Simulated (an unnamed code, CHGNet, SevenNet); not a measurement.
How the c axis length of 1T (CdI2-type) TaS2 (undistorted form, which takes a superstructure on cooling) moves with the method

No measured value is used here.

| level (code) | value (Å) |
|---|---|
| CHGNet 0.3.0 | 6.497 |
| SevenNet-0 | 6.666 |
| SevenNet-l3i5 | 6.715 |
| LDA (unnamed code) | ? |
| PBE-D3(BJ) (unnamed code) | 5.788 |

**Question.** What belongs in the gaps?

**Answer.** 
- LDA (unnamed code), value (Å): 5.726

Density-functional levels without +SOC have no spin–orbit coupling. CHGNet 0.3.0, SevenNet-0, SevenNet-l3i5: the structure is the same, but the layers lie further apart than under PBE-D3(BJ), as expected of potentials trained on PBE data, which have no dispersion term. LDA: LDA has no dispersion term either, though it tends to give short spacings of layers, chains or molecules. The unnamed code's density-functional and Hartree–Fock values are scalar-relativistic unless marked +SOC, with PAW data made under PBE.

Machine-learned potentials (CHGNet 0.3.0, SevenNet-0, SevenNet-l3i5) are trained on DFT data: a solid inside that data is no test of them.
